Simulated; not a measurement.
C6H12 (`C=CCC(C)C`), charge 0, multiplicity 1.

Problem. Give a relaxed structure at PBE0-D4/def2-TZVP (the Gaussian-basis code of the program). (An estimate is asked.)

Solution. The program gave:
Z-matrix (Å, degrees):
```
C
C 1 1.493
C 1 1.537 2 114.6
H 1 1.097 2 108.9 3 121.2
H 1 1.095 2 109.1 3 -122.5
C 2 1.326 1 124.9 3 115.7
H 2 1.088 1 116.6 3 -64.3
C 3 1.522 1 112.2 2 61.7
C 3 1.521 1 111.5 2 -63.8
H 3 1.097 1 106.1 2 178.9
H 6 1.084 2 121.7 1 179.9
H 6 1.086 2 121.3 1 0.2
H 8 1.093 3 111.4 1 -67.0
H 8 1.094 3 111.5 1 53.6
H 8 1.093 3 110.8 1 173.7
H 9 1.093 3 111.0 1 63.3
H 9 1.093 3 111.0 1 -176.7
H 9 1.093 3 111.3 1 -56.4
```
This is one stationary point; other conformers may exist.

Wall-clock time of a run on this molecule (18 atoms): PBE0-D4/def2-TZVP relaxation, 11 s. It ran on one NVIDIA H100 GPU, with 2 threads of AMD EPYC 7R13. The host and GPU were shared with other jobs. The program was a development build.
